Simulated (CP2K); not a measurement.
# GFN2-xTB run of C2HF2O (SMILES O=C[C](F)F)

What is the energy difference between two shapes of C2HF2O at GFN2-xTB? 

The results are computed with CP2K 2026.2.

4 further runs of the same task are left out: 4 set aside as unsound or not needed.

## Step 1: The molecule

C2HF2O: 6 atoms, total charge 0, spin state doublet. SMILES: `O=C[C](F)F`. The coordinates come from a GFN2-xTB relaxation. This is one conformer, not always the lowest.

Bond lengths: O1–C2 1.220 Å, C2–C3 1.414 Å, C3–F4 1.318 Å, C3–F5 1.311 Å, C2–H6 1.103 Å. Angles: O1–C2–C3 124.7°, C2–C3–F4 122.8°, C2–C3–F5 125.9°, F4–C3–F5 111.3°, O1–C2–H6 122.8°, C3–C2–H6 112.5°.

## Step 2: A single-point energy at GFN2-xTB

File run.inp:

```
&GLOBAL
  PROJECT_NAME run
  RUN_TYPE ENERGY
  PRINT_LEVEL MEDIUM
&END GLOBAL

&FORCE_EVAL
  METHOD Quickstep
  &DFT
    MULTIPLICITY 2
    UKS T
    &QS
      METHOD XTB
      EPS_DEFAULT 1.0E-10
      &XTB
        GFN_TYPE TBLITE
        &TBLITE
          METHOD GFN2
        &END TBLITE
        CHECK_ATOMIC_CHARGES F
      &END XTB
    &END QS
    ! no periodic images
    &POISSON
      PERIODIC NONE
      POISSON_SOLVER ANALYTIC
    &END POISSON
    &SCF
      SCF_GUESS ATOMIC
      EPS_SCF 1.0E-06
      MAX_SCF 150
      ADDED_MOS 8
      &DIAGONALIZATION
        ALGORITHM STANDARD
      &END DIAGONALIZATION
      &MIXING
        METHOD DIRECT_P_MIXING
        ALPHA 0.4
      &END MIXING
      &SMEAR ON
        METHOD FERMI_DIRAC
        ELECTRONIC_TEMPERATURE [K] 300
      &END SMEAR
    &END SCF
    ! extra output
    &PRINT
      &MOMENTS
        PERIODIC F
        REFERENCE COM
        MAX_MOMENT 1
      &END MOMENTS
      &MO ON
        ENERGIES T
        OCCUPATION_NUMBERS T
        NDIGITS 6
        &EACH
          QS_SCF 0
        &END EACH
        ADD_LAST NUMERIC
      &END MO
      &HIRSHFELD OFF
      &END HIRSHFELD
    &END PRINT
  &END DFT
  ! structure
  &SUBSYS
    ! box in angstrom
    &CELL
      ABC 14.6 12.5 15.2
      PERIODIC NONE
    &END CELL
    &COORD
      O      0.625970     0.239320     1.648560
      C     -0.174960     0.060800     0.745290
      C      0.165150    -0.045190    -0.622930
      F     -0.731400    -0.241290    -1.568210
      F      1.375350     0.022230    -1.121380
      H     -1.260110    -0.035860     0.918680
    &END COORD
    &TOPOLOGY
      &CENTER_COORDINATES
      &END CENTER_COORDINATES
    &END TOPOLOGY
  &END SUBSYS
&END FORCE_EVAL
```

Command:

```sh
$ OMP_NUM_THREADS=1 cp2k.psmp -i run.inp -o run.out
```

The program printed:

```text
CP2K| version string:                                       CP2K version 2026.2
[...]
 GLOBAL| Method name                                                        CP2K
[...]
 GLOBAL| Run type                                                         ENERGY
[...]
 *** WARNING in qs_environment.F:2191 :: More ADDED_MOs requested for beta ***
 *** spin than available.                                                  ***
[...]
                             - Atoms:                                          6
[...]
                             - Spherical basis functions:                     21
[...]
 Number of electrons:                                                         15
[...]
  *** SCF run converged in    18 steps ***
[...]
  Fermi energy:                                                -0.41777333990778
[...]
 TB_DIPOLE| Moment [Debye]         -1.41451831      -0.22733673      -0.81113065
 TB_DIPOLE| Derivative [a.u.]       0.00000000       0.00000000       0.00000000
[...]
 ENERGY| Total FORCE_EVAL ( QS ) energy [hartree]            -18.229710971767567
[...]
```

Wall time 0.48 s (1 thread of Arm Neoverse N1, shared host); peak memory 0.14 GiB.

## Step 3: The distorted shape, same level

File gas.inp:

```
&GLOBAL
   PROJECT_NAME gas
   RUN_TYPE ENERGY
   PRINT_LEVEL MEDIUM
&END

&FORCE_EVAL
   METHOD Quickstep
   &DFT
      MULTIPLICITY 2
      UKS T
      &QS
         METHOD XTB
         EPS_DEFAULT 1.0E-10
         &XTB
            GFN_TYPE TBLITE
            &TBLITE
               METHOD GFN2
            &END
            CHECK_ATOMIC_CHARGES F
         &END
      &END
      &POISSON
         PERIODIC NONE
         POISSON_SOLVER ANALYTIC
      &END
      &SCF
         SCF_GUESS ATOMIC
         EPS_SCF 1.0E-06
         MAX_SCF 150
         ADDED_MOS 8
         &DIAGONALIZATION
            ALGORITHM STANDARD
         &END
         &MIXING
            METHOD DIRECT_P_MIXING
            ALPHA 0.4
         &END
         &SMEAR ON
            METHOD FERMI_DIRAC
            ELECTRONIC_TEMPERATURE [K] 300
         &END
      &END
      &PRINT
         &MOMENTS
            PERIODIC F
            REFERENCE COM
            MAX_MOMENT 1
         &END
         &MO ON
            ENERGIES T
            OCCUPATION_NUMBERS T
            NDIGITS 6
            &EACH
               QS_SCF 0
            &END
            ADD_LAST NUMERIC
         &END
         &HIRSHFELD OFF
         &END
      &END
   &END
   &SUBSYS
      &CELL
         ABC 14.6 12.4 15.2
         PERIODIC NONE
      &END
      &COORD
         O      0.615764     0.204709     1.642145
         C     -0.162758     0.067760     0.723396
         C      0.147880    -0.092210    -0.637751
         F     -0.719618    -0.224375    -1.543040
         F      1.362114     0.032262    -1.133946
         H     -1.280583    -0.028746     0.914038
      &END
      &TOPOLOGY
         &CENTER_COORDINATES
         &END
      &END
   &END
&END
```

Command:

```sh
$ OMP_NUM_THREADS=1 cp2k.psmp -i gas.inp -o gas.out
```

The program printed:

```text
CP2K| version string:                                       CP2K version 2026.2
[...]
 GLOBAL| Method name                                                        CP2K
[...]
 GLOBAL| Run type                                                         ENERGY
[...]
 *** WARNING in qs_environment.F:2191 :: More ADDED_MOs requested for beta ***
 *** spin than available.                                                  ***
[...]
                             - Atoms:                                          6
[...]
                             - Spherical basis functions:                     21
[...]
 Number of electrons:                                                         15
[...]
  *** SCF run converged in    17 steps ***
[...]
  Fermi energy:                                                -0.41307234820622
[...]
 TB_DIPOLE| Moment [Debye]         -1.51696896      -0.28533740      -1.04334645
 TB_DIPOLE| Derivative [a.u.]       0.00000000       0.00000000       0.00000000
[...]
 ENERGY| Total FORCE_EVAL ( QS ) energy [hartree]            -18.225966817550354
[...]
```

Run time: 0.48 s. Hardware: 1 thread of Arm Neoverse N1, shared host; peak memory 0.14 GiB.

## Step 4: Summary of results

At GFN2-xTB:

| quantity | value |
| --- | --- |
| first shape: total energy | -18.22971 Eh |
| first shape: dipole moment (from atomic charges alone) | 1.65 D |
| first shape: HOMO energy (highest over α and β) | -11.59 eV |
| first shape: LUMO energy (lowest over α and β) | -11.15 eV |
| distorted shape: total energy | -18.22597 Eh |
| distorted shape: dipole moment (from atomic charges alone) | 1.86 D |
| distorted shape: HOMO energy (highest over α and β) | -11.46 eV |
| distorted shape: LUMO energy (lowest over α and β) | -11.02 eV |
| energy change with the atoms displaced | 0.102 eV |

What this shows: With the atoms displaced the energy rises by 0.10 eV (2.3 kcal/mol). The dipole (first shape) comes from point charges on the atoms alone, without atomic dipoles, so it is partial. The dipole (distorted shape) comes from point charges on the atoms alone, without atomic dipoles, so it is partial.
